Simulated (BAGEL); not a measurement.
# B3LYP/cc-pVTZ (density fitting with qzvpp-jkfit) run of [CHO2]− (SMILES O=C[O-])

Aim: the energy change on altering one bond length of [CHO2]− at B3LYP/cc-pVTZ (density fitting with qzvpp-jkfit), from 2 runs. 

The calculation is run with BAGEL 1.2.2.

2 further runs of the same task are left out: 2 set aside as unsound or not needed.

## (1) The system as given

[CHO2]−: 4 atoms, total charge -1, spin state singlet. SMILES: `O=C[O-]`. Geometry: relaxed at GFN2-xTB.

Bond lengths: O1–C2 1.230 Å, C2–O3 1.230 Å, C2–H4 1.190 Å. Angles: O1–C2–O3 131.6°, O1–C2–H4 114.2°, O3–C2–H4 114.2°.

## (2) The energy at B3LYP/cc-pVTZ (density fitting with qzvpp-jkfit)

Contents of input.json:

```json
{ "bagel": [

{
  "title": "molecule",
  "basis": "cc-pvtz.json",
  "df_basis": "qzvpp-jkfit",
  "angstrom": true,
  "geometry": [
    { "atom": "O", "xyz": [   -1.175990,    0.014290,    0.420220 ] },
    { "atom": "C", "xyz": [   -0.016140,   -0.039450,    0.015480 ] },
    { "atom": "O", "xyz": [    0.782030,   -0.972240,   -0.052910 ] },
    { "atom": "H", "xyz": [    0.410090,    0.997400,   -0.382790 ] }
  ]
},
{
  "title": "ks",
  "xc_func": "b3lyp",
  "charge": -1
},
{
  "title": "print",
  "file": "orbitals.molden",
  "orbitals": true
}

]}
```

The basis set cc-pVTZ is read from a file made from the Basis Set Exchange's data (not shown).

Run with:

```
$ BAGEL_NUM_THREADS=1 BAGEL input.json > input.out
```

The log of the run:

```text
* using 1 threads per process

  ===============================================================
  ===============================================================

  *** Geometry ***

  { "atom" : "O", "xyz" : [     -2.222299,      0.027004,      0.794101 ] },
  { "atom" : "C", "xyz" : [     -0.030500,     -0.074550,      0.029253 ] },
  { "atom" : "O", "xyz" : [      1.477823,     -1.837267,     -0.099985 ] },
  { "atom" : "H", "xyz" : [      0.774958,      1.884813,     -0.723368 ] },

  Number of auxiliary basis functions:      247

  Since a DF basis is specified, we compute 2- and 3-index integrals:
    o Being stored without compression. Storage requirement is 0.021 GB

  Number of basis functions:      104
  Number of electrons      :       23

    * METHOD: MOLECULE                             0.15

  *** Kohn-Sham DFT ***

    * Removing 5826 points whose weight is below 1.00e-10
    * Grid points: 53798

  === Nuclear Repulsion ===
    63.2512556005

       - DIIS with orbital gradients will be used.

  === KS iteration (b3lyp / cc-pvtz.json) ===
      0       -157.72771618          0.13716755           0.23
      1       -158.13882831          0.22102738           0.23
      2       -171.28570981          0.12610325           0.23
      3       -185.13373273          0.09668198           0.41
      4       -188.10675945          0.05341596           0.23
      5       -188.58110337          0.04735183           0.22
      6       -188.95056841          0.02845688           0.22
      7       -189.26034666          0.00660886           0.22
      8       -189.26990247          0.00142610           0.23
      9       -189.26946282          0.00170704           0.23
     10       -189.27065392          0.00019543           0.22
     11       -189.27066525          0.00004441           0.22
     12       -189.27066584          0.00001471           0.22
     13       -189.27066593          0.00000182           0.22
     14       -189.27066593          0.00000053           0.22
     15       -189.27066593          0.00000023           0.22
     16       -189.27066593          0.00000026           0.22
     17       -189.27066593          0.00000004           0.22
     18       -189.27066593          0.00000002           0.22
     19       -189.27066593          0.00000000           0.22
    * SCF iteration converged.

    * Permanent dipole moment:
           (   -0.107681,    -0.261462,     0.100042) a.u.

    * METHOD: KS                                   5.11

    * METHOD: PRINT                                0.02

  ===============================================================
```

Wall time 5.7 s (1 thread of Intel Xeon Platinum 8259CL at 2.50GHz (Skylake/Cascade Lake), shared host); peak memory 0.27 GiB.

## (3) The distorted shape

Contents of input.json:

```json
{ "bagel" : [

{
  "title" : "molecule",
  "basis" : "cc-pvtz.json",
  "df_basis" : "qzvpp-jkfit",
  "angstrom" : "true",
  "geometry" : [
    { "atom" : "O", "xyz" : [      -1.350007,       0.022353,       0.480945 ] },
    { "atom" : "C", "xyz" : [      -0.016140,      -0.039450,       0.015480 ] },
    { "atom" : "O", "xyz" : [       0.782030,      -0.972240,      -0.052910 ] },
    { "atom" : "H", "xyz" : [       0.410090,       0.997400,      -0.382790 ] }
  ]
},

{ "title" : "ks", "xc_func" : "b3lyp", "charge" : -1 },

{ "title" : "print", "file" : "orbitals.molden", "orbitals" : "true" }

]}
```

The basis set cc-pVTZ is read from a file made from the Basis Set Exchange's data (not shown).

Run with:

```
$ BAGEL_NUM_THREADS=1 BAGEL input.json > input.out
```

The log of the run:

```text
* using 1 threads per process

  ===============================================================
  ===============================================================

  *** Geometry ***

  { "atom" : "O", "xyz" : [     -2.551143,      0.042241,      0.908854 ] },
  { "atom" : "C", "xyz" : [     -0.030500,     -0.074550,      0.029253 ] },
  { "atom" : "O", "xyz" : [      1.477823,     -1.837267,     -0.099985 ] },
  { "atom" : "H", "xyz" : [      0.774958,      1.884813,     -0.723368 ] },

  Number of auxiliary basis functions:      247

  Since a DF basis is specified, we compute 2- and 3-index integrals:
    o Being stored without compression. Storage requirement is 0.021 GB

  Number of basis functions:      104
  Number of electrons      :       23

    * METHOD: MOLECULE                             0.12

  *** Kohn-Sham DFT ***

    * Removing 5561 points whose weight is below 1.00e-10
    * Grid points: 54063

  === Nuclear Repulsion ===
    59.3451666853

       - DIIS with orbital gradients will be used.

  === KS iteration (b3lyp / cc-pvtz.json) ===
      0       -156.91482292          0.13277648           0.22
      1       -157.91222256          0.21648129           0.22
      2       -170.78857136          0.12363609           0.22
      3       -183.94010142          0.10359378           0.40
      4       -186.27010875          0.08396483           0.23
      5       -185.50569928          0.08976110           0.22
      6       -188.42196799          0.04835390           0.22
      7       -188.92799376          0.02872551           0.22
      8       -189.22756723          0.00820286           0.26
      9       -189.24538533          0.00251805           0.23
     10       -189.24786242          0.00104864           0.22
     11       -189.24826722          0.00021110           0.22
     12       -189.24828751          0.00003491           0.22
     13       -189.24828801          0.00000389           0.22
     14       -189.24828802          0.00000122           0.22
     15       -189.24828802          0.00000110           0.22
     16       -189.24828802          0.00000024           0.22
     17       -189.24828802          0.00000020           0.22
     18       -189.24828802          0.00000010           0.22
     19       -189.24828802          0.00000002           0.23
     20       -189.24828802          0.00000000           0.22
    * SCF iteration converged.

    * Permanent dipole moment:
           (   -0.513486,    -0.234123,     0.239819) a.u.

    * METHOD: KS                                   5.34

    * METHOD: PRINT                                0.02

  ===============================================================
```

It took 5.7 s on 1 thread of Intel Xeon Platinum 8259CL at 2.50GHz (Skylake/Cascade Lake), shared host; peak memory 0.28 GiB.

## (4) Summary of results

Level: B3LYP/cc-pVTZ (density fitting with qzvpp-jkfit).

```
                                                              quantity          value
                                             first shape: total energy  -189.27067 Eh
                                              first shape: HOMO energy       -0.41 eV
                                              first shape: LUMO energy        7.22 eV
    first shape: HOMO–LUMO gap (to an unbound level, set by the basis)        7.63 eV
                                         distorted shape: total energy  -189.24829 Eh
                                          distorted shape: HOMO energy       -0.21 eV
                                          distorted shape: LUMO energy        6.61 eV
distorted shape: HOMO–LUMO gap (to an unbound level, set by the basis)        6.82 eV
     energy change with the O1–C2 bond stretched from 1.230 to 1.414 Å       0.609 eV
```

**Reading.** With the O1–C2 bond stretched from 1.230 to 1.414 Å the energy rises by 0.61 eV (58.8 kJ/mol). The first shape isn't relaxed at this level, so the change isn't measured from a minimum.
